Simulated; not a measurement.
**Nudged elastic band run: C3H4O**

The input (input.yaml):

```yaml
crystal:
  periodic: [false, false, false]
  atoms:
    - { symbol: C, position_ang: [0.301456, 1.611984, -1.326749] }
    - { symbol: C, position_ang: [0.486036, 0.544642, -0.776001] }
    - { symbol: O, position_ang: [0.707567, -0.597164, -0.206049] }
    - { symbol: C, position_ang: [-0.221267, -0.964827, 0.826107] }
    - { symbol: H, position_ang: [0.152563, 2.549838, -1.824243] }
    - { symbol: H, position_ang: [-0.201372, -0.221413, 1.638443] }
    - { symbol: H, position_ang: [0.106904, -1.942212, 1.199444] }
    - { symbol: H, position_ang: [-1.239689, -1.038149, 0.41325] }
basis:
  gaussian: { orbitals: def2-SVP }
hamiltonian:
  xc: r2scan
neb:
  order_check: false
  images: 7
  f_tol: 0.03
  max_iterations: 60
  final_atoms:
    - { symbol: C, position_ang: [0.52651152, 1.60406088, -1.26723049] }
    - { symbol: C, position_ang: [0.02319969, 0.56061565, -0.90039883] }
    - { symbol: O, position_ang: [-0.52484897, -0.55573261, -0.53853051] }
    - { symbol: C, position_ang: [-0.26627218, -0.96332789, 0.81417772] }
    - { symbol: H, position_ang: [0.96226437, 2.52319163, -1.60582885] }
    - { symbol: H, position_ang: [-0.65649419, -0.21286983, 1.51945707] }
    - { symbol: H, position_ang: [0.81566484, -1.09528633, 0.97174217] }
    - { symbol: H, position_ang: [-0.78782707, -1.91795251, 0.95081372] }
  initial_path:
    images:
      - { positions_ang: [[0.301456, 1.611984, -1.326749], [0.486036, 0.544642, -0.776001], [0.707567, -0.597164, -0.206049], [-0.221267, -0.964827, 0.826107], [0.152563, 2.549838, -1.824243], [-0.201372, -0.221413, 1.638443], [0.106904, -1.942212, 1.199444], [-1.239689, -1.038149, 0.41325]] }
      - { positions_ang: [[0.33553447, 1.60345037, -1.30042326], [0.4440863, 0.53013259, -0.80261989], [0.57977014, -0.64220332, -0.28814106], [-0.220177, -0.9578789, 0.80643358], [0.23660874, 2.57628926, -1.74816267], [-0.27035224, -0.16780864, 1.54822645], [0.20690096, -1.83172296, 1.23601292], [-1.22017338, -1.16755941, 0.49287593]] }
      - { positions_ang: [[0.36961294, 1.59491674, -1.27409752], [0.40213661, 0.51562318, -0.82923879], [0.45197328, -0.68724263, -0.37023313], [-0.219087, -0.9509308, 0.78676016], [0.32065448, 2.60274051, -1.67208234], [-0.33933247, -0.11420427, 1.4580099], [0.30689793, -1.72123391, 1.27258185], [-1.20065775, -1.29696982, 0.57250187]] }
      - { positions_ang: [[0.40369141, 1.58638311, -1.24777178], [0.36018691, 0.50111377, -0.85585768], [0.32417642, -0.73228195, -0.45232519], [-0.217997, -0.9439827, 0.76708674], [0.40470022, 2.62919177, -1.59600201], [-0.40831271, -0.06059991, 1.36779335], [0.40689489, -1.61074487, 1.30915077], [-1.18114213, -1.42638023, 0.6521278]] }
      - { positions_ang: [[0.43776988, 1.57784948, -1.22144604], [0.31823721, 0.48660436, -0.88247658], [0.19637956, -0.77732127, -0.53441726], [-0.216907, -0.9370346, 0.74741332], [0.48874596, 2.65564303, -1.51992167], [-0.47729295, -0.00699554, 1.27757679], [0.50689185, -1.50025583, 1.3457197], [-1.16162651, -1.55579064, 0.73175374]] }
      - { positions_ang: [[0.45995529, 1.58440233, -1.23289215], [0.24447783, 0.50510719, -0.88695714], [0.01607243, -0.7219241, -0.53544557], [-0.2292483, -0.94360792, 0.76410442], [0.60712556, 2.62253018, -1.54139847], [-0.52209326, -0.05846412, 1.33804686], [0.5840851, -1.39901345, 1.25222532], [-1.06817665, -1.6463311, 0.78651873]] }
      - { positions_ang: [[0.4821407, 1.59095518, -1.24433827], [0.17071845, 0.52361001, -0.8914377], [-0.1642347, -0.66652694, -0.53647388], [-0.24158959, -0.95018124, 0.78079552], [0.72550516, 2.58941733, -1.56287526], [-0.56689357, -0.10993269, 1.39851693], [0.66127834, -1.29777108, 1.15873093], [-0.97472679, -1.73687157, 0.84128373]] }
      - { positions_ang: [[0.50432611, 1.59750803, -1.25578438], [0.09695907, 0.54211283, -0.89591827], [-0.34454183, -0.61112977, -0.53750219], [-0.25393089, -0.95675457, 0.79748662], [0.84388476, 2.55630448, -1.58435205], [-0.61169388, -0.16140126, 1.458987], [0.73847159, -1.19652871, 1.06523655], [-0.88127693, -1.82741204, 0.89604873]] }
      - { positions_ang: [[0.52651152, 1.60406088, -1.26723049], [0.02319969, 0.56061565, -0.90039883], [-0.52484897, -0.55573261, -0.53853051], [-0.26627218, -0.96332789, 0.81417772], [0.96226437, 2.52319163, -1.60582885], [-0.65649419, -0.21286983, 1.51945707], [0.81566484, -1.09528633, 0.97174217], [-0.78782707, -1.91795251, 0.95081372]] }
```

Command:

```bash
$ dft run input.yaml --threads 1 --pin off --max-ram 2048MiB --backend cpu --events-out ev --progress --plain --runs-dir out
```

Output, in part (warnings, iteration lines, the closing report on the highest movable image, with atoms numbered from 0):

```
NEB end point (image 0): max|allowed force component| = 5.505e-3 eV/Å (the criterion of neb.relax_end_points is 1.000e-2)
NEB end point (image 8): max|allowed force component| = 1.870e-3 eV/Å (the criterion of neb.relax_end_points is 1.000e-2)
NEB iter   1: max|band force component| = 9.508e0 eV/Å  barrier→ = 0.5401 eV  barrier← = 0.5401 eV  Δτ_max = 0.0772 Å  (230 SCF iters)
NEB iter   2: max|band force component| = 1.497e0 eV/Å  barrier→ = 0.1108 eV  barrier← = 0.1108 eV  Δτ_max = 0.0253 Å  (211 SCF iters)
NEB iter   3: max|band force component| = 6.716e-1 eV/Å  barrier→ = 0.0683 eV  barrier← = 0.0683 eV  Δτ_max = 0.0191 Å  (212 SCF iters)
NEB iter   4: max|band force component| = 1.202e-1 eV/Å  barrier→ = 0.0609 eV  barrier← = 0.0609 eV  CI = image 4  Δτ_max = 0.0060 Å  (214 SCF iters)
NEB iter   5: max|band force component| = 4.805e-2 eV/Å  barrier→ = 0.0603 eV  barrier← = 0.0603 eV  CI = image 4  Δτ_max = 0.0154 Å  (215 SCF iters)
NEB iter   6: max|band force component| = 5.062e-2 eV/Å  barrier→ = 0.0598 eV  barrier← = 0.0598 eV  CI = image 4  Δτ_max = 0.0077 Å  (217 SCF iters)
NEB iter   7: max|band force component| = 3.379e-2 eV/Å  barrier→ = 0.0598 eV  barrier← = 0.0597 eV  CI = image 4  Δτ_max = 0.0077 Å  (200 SCF iters)
NEB iter   8: max|band force component| = 3.947e-2 eV/Å  barrier→ = 0.0597 eV  barrier← = 0.0596 eV  CI = image 4  Δτ_max = 0.0036 Å  (206 SCF iters)
NEB iter   9: max|band force component| = 1.660e-2 eV/Å  barrier→ = 0.0596 eV  barrier← = 0.0596 eV  CI = image 4  Δτ_max = 0.0000 Å  (362 SCF iters)
Total energy: -5213.19803868 eV, -191.5814942891 hartree
Atom 0 at     0.430148     1.662794    -1.260993 Å, force    -0.008634     0.001305    -0.004467 eV/Å
Atom 1 at     0.317499     0.512089    -0.886113 Å, force     0.016256    -0.001762    -0.001786 eV/Å
Atom 2 at     0.216402    -0.724819    -0.523420 Å, force    -0.003454     0.001838    -0.001484 eV/Å
Atom 3 at    -0.261681    -0.987201     0.808997 Å, force    -0.005614    -0.001903     0.003444 eV/Å
Atom 4 at     0.528194     2.672810    -1.606604 Å, force     0.000518     0.000054     0.004246 eV/Å
Atom 5 at    -0.482031    -0.046924     1.333164 Å, force     0.000260     0.000209    -0.001313 eV/Å
Atom 6 at     0.515566    -1.547344     1.348286 Å, force     0.000598     0.001081    -0.002043 eV/Å
Atom 7 at    -1.171899    -1.598706     0.730885 Å, force     0.000071    -0.000822     0.003404 eV/Å
Dipole moment:    -0.151699    -0.145588     0.422850 e Å
```

It converged. A vibrational analysis at the climbing image gives one clearly imaginary mode, 165i cm⁻¹: a first-order saddle point.

Final band (atoms are numbered from 1 in the order of the input):

| image | path coordinate (Å) | energy (kcal/mol) | dihedral C2–O3–C4–H6 (°) |
| --- | --- | --- | --- |
| 0 | 0.00 | 0.0 | -61 |
| 1 | 0.32 | 0.2 | -47 |
| 2 | 0.65 | 0.7 | -32 |
| 3 | 0.97 | 1.2 | -16 |
| 4 | 1.29 | 1.4 | 0 |
| 5 | 1.62 | 1.1 | 17 |
| 6 | 1.94 | 0.6 | 33 |
| 7 | 2.27 | 0.2 | 47 |
| 8 | 2.59 | 0.0 | 61 |

The run took 3.3 min on 1 thread of Arm Neoverse V1 (shared host), peak memory 0.14 GiB.
